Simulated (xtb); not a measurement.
xtb was given this input:
```
$ xtb mol.xyz --gfn 1 --chrg 0 --uhf 1 --json

# file mol.xyz
10

N     -0.00964627     0.06176618     1.39312429
C      0.01052145     0.05563648    -1.32151880
C      0.00843127     1.16003225     0.73652206
C     -0.01902078    -1.10785450     0.76767008
C     -0.00911288    -1.14219824    -0.61640106
C      0.01996666     1.26655828    -0.63906399
H      0.01851369     0.04961327    -2.40308632
H     -0.03428343    -2.00036717     1.37795163
H     -0.01659046    -2.08816683    -1.13625412
H      0.03516978     2.21351181    -1.15373102
```

**Question.** What does this run give for the partial charges in atom order, total energy, dipole moment?

**Answer.** 
| Item | Value |
|---|---|
| partial charges in atom order | N1 -0.27, C2 0.00, C3 0.07, C4 0.15, C5 -0.06, C6 -0.03, H7 0.04, H8 0.03, H9 0.04, H10 0.03 |
| total energy | -15.7919 Eh |
| dipole moment | 2.63 D |
